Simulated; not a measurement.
The input, for the program:

```yaml
crystal:
  periodic: [false, false, false]
  atoms:
    - {symbol: Al, position_ang: [0.000000, -0.036975, 2.605820]}
    - {symbol: C, position_ang: [0.000000, -0.337360, -0.886285]}
    - {symbol: H, position_ang: [0.000000, 0.374336, -1.719536]}
basis:
  gaussian: {orbitals: def2-SVP, point_charges: [{charge: 0.50, position_ang: [4.364, 0.567, 0.996]}]}
correlation: {active_space: {window: {electrons: 2, orbitals: 5}, fixed_orbitals: true}}
output: {forces: true}
```

```sh
$ dft run in.yaml --threads 1 --pin off --events-out ev --progress --plain --max-ram 2393MiB
```

Log:

```
357 factors; integrals over basis functions are off by at most 4.3e-4 eV
mean field evaluation 1: about -7616.1392 eV, gradient 1.7e1 eV
mean field evaluation 2: about -7616.1395 eV, gradient 1.7e1 eV
mean field evaluation 4: about -7618.0468 eV, gradient 2.2e0 eV
mean field evaluation 8: about -7618.1216 eV, gradient 2.2e-1 eV
mean field evaluation 16: about -7618.0348 eV, gradient 1.9e0 eV
mean field evaluation 32: about -7618.1121 eV, gradient 2.2e0 eV
mean field -7618.13630724 eV, -279.9613455327 hartree, gradient 7.0e-6 eV, S^2 0.000000; 4 other end points of the search recorded, 0 dependent functions left out
reference -7618.13630724 eV, -279.9613455327 hartree; 10, 10 occupied and 27, 27 virtual orbitals, 357 factors
state -7619.13987557 eV, -279.9982259889 hartree
the calculation of the forces begins
Total energy: -7619.13987557 eV, -279.9982259889 hartree
Atom 0 at     0.000000    -0.036975     2.605820 Å, force     0.041109     0.165054    -0.435175 eV/Å
Atom 1 at     0.000000    -0.337360    -0.886285 Å, force    -0.057138    -0.958176     0.357513 eV/Å
Atom 2 at     0.000000     0.374336    -1.719536 Å, force     0.051146     0.789228     0.069678 eV/Å
Dipole moment:    -0.115858     0.201927    -0.384622 e Å
```

Forces (eV/Å):
```
Al   0.041  0.165 -0.435
C   -0.057 -0.958  0.358
H    0.051  0.789  0.070
```

Ran on 1 thread of Arm Neoverse N1, shared host: 0.45 s wall, 0.07 GiB peak host memory.
